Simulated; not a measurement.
Input (CCSD(T)/cc-pwCVTZ):
A basis named .json is the Basis Set Exchange file of that set.

Input:
```yaml
crystal:
  periodic: [false, false, false]
  atoms:
    - {symbol: C, position_ang: [-1.15560758, -0.01939183, -0.01978464]}
    - {symbol: C, position_ang: [0.24087785, -0.01165574, -0.00989118]}
    - {symbol: N, position_ang: [1.44282811, 0.00934582, 0.01142976]}
    - {symbol: H, position_ang: [-1.58379932, -0.76761383, -0.68871887]}
    - {symbol: H, position_ang: [-1.51517606, -0.12623595, 1.03235025]}
    - {symbol: H, position_ang: [-1.51244297, 1.01471445, -0.24558477]}
basis:
  gaussian:
    orbitals: cc-pwCVTZ.json
total_charge: 1
magnetization: {spin_polarized: true, initial_magnetization: 1}
correlation: {method: ccsd_t, electrons: outside_noble_gas}
```

Output:

```
Functional definition: HF
integrals: 0.85 GiB planned
993 factors; integrals over basis functions are off by at most 1.1e-3 eV
mean field: 0.48 GiB planned
mean field evaluation 1: about -3577.3023 eV, gradient 2.1e1 eV
mean field evaluation 2: about -3577.3069 eV, gradient 2.1e1 eV
mean field evaluation 4: about -3580.1636 eV, gradient 3.6e0 eV
mean field evaluation 8: about -3580.3426 eV, gradient 3.6e-1 eV
mean field evaluation 16: about -3580.3519 eV, gradient 4.5e-5 eV
mean field evaluation 32: about -3580.3513 eV, gradient 6.3e-2 eV
mean field evaluation 64: about -3580.2331 eV, gradient 5.5e-5 eV
mean field evaluation 96: about -3580.2513 eV, gradient 8.5e-1 eV
mean field evaluation 128: about -3580.2331 eV, gradient 1.1e-6 eV
mean field evaluation 160: about -3580.1252 eV, gradient 2.0e0 eV
mean field evaluation 192: about -3580.2331 eV, gradient 1.8e-2 eV
mean field evaluation 224: about -3575.2753 eV, gradient 1.5e0 eV
mean field evaluation 256: about -3579.1959 eV, gradient 1.3e-3 eV
mean field evaluation 288: about -3580.3514 eV, gradient 5.5e-2 eV
mean field evaluation 320: about -3579.1959 eV, gradient 1.4e-3 eV
mean field -3580.35187518 eV, -131.5755045633 hartree, gradient 2.7e-6 eV, S^2 0.778149; 14 other end points of the search recorded, 0 dependent functions left out
determinant -3580.35187518 eV, -131.5755045633 hartree, with singles and doubles -3593.84261853 eV, -132.0712802371 hartree
determinant -3580.23308338 eV, -131.5711390452 hartree, with singles and doubles -3593.68788125 eV, -132.0655937469 hartree
determinant -3579.19587983 eV, -131.5330225177 hartree, with singles and doubles -3592.64973323 eV, -132.0274425107 hartree
determinant -3580.35187518 eV, -131.5755045633 hartree, with singles and doubles -3593.66470259 eV, -132.0647419469 hartree
determinant -3580.23308338 eV, -131.5711390452 hartree, with singles and doubles -3593.50560841 eV, -132.0588953436 hartree
3 core orbitals not correlated
reference -3580.35187518 eV, -131.5755045633 hartree; 8, 7 occupied and 160, 161 virtual orbitals, 993 factors
second order -12.48392685 eV of doubles, -0.00000000 eV of singles
coupled cluster: 1.23 GiB planned
cycle   1  -13.31282569 eV  change    1.7e-6 eV  update   2.1e-6
coupled cluster: 1.24 GiB planned
perturbative correction -0.62158274 eV, -0.0228427445 hartree
Total energy: -3594.28628362 eV, -132.0875846282 hartree
```
